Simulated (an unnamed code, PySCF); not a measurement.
Complex: HF (SMILES F) (first 2 atoms) with HF (SMILES F); geometry from B3LYP-D3(BJ)/def2-TZVP.
(charge 0, multiplicity 1):
```xyz
4

F     -0.0844     0.7166    -0.1492
H     -0.0478     0.5509     0.7670
F      0.3556    -0.0659     2.4152
H      1.0305    -0.7027     2.4125
```

Counterpoise-corrected where a basis set is named; no monomer relaxation.

Correlated levels freeze the cores. CBS: X⁻³ extrapolation of the correlation energy, Hartree–Fock from the larger set.

Run with the unnamed code with Gaussian orbitals; PySCF for the dispersion terms. Values without a source in brackets are computed.

PBE/def2-TZVPPD gives -4.66 kcal/mol for the interaction energy.

Question: Predict the shift from PBE, with its sign, for: PBE-D3(BJ)/def2-TZVPPD, r2SCAN/def2-TZVPPD, B3LYP/def2-TZVPPD, wB97M-V/def2-TZVPPD, B2PLYP/def2-TZVPPD, MP2/CBS(aug-cc-pVTZ, aug-cc-pVQZ), CCSD(T)/CBS(aug-cc-pVTZ, aug-cc-pVQZ).

Answer: PBE-D3(BJ)/def2-TZVPPD -0.24; r2SCAN/def2-TZVPPD -0.40; B3LYP/def2-TZVPPD 0.21; wB97M-V/def2-TZVPPD -0.03; B2PLYP/def2-TZVPPD 0.18; MP2/CBS(aug-cc-pVTZ, aug-cc-pVQZ) 0.10; CCSD(T)/CBS(aug-cc-pVTZ, aug-cc-pVQZ) -0.04 kcal/mol. 3 of 7 lie above PBE; the widest gap is to r2SCAN/def2-TZVPPD.
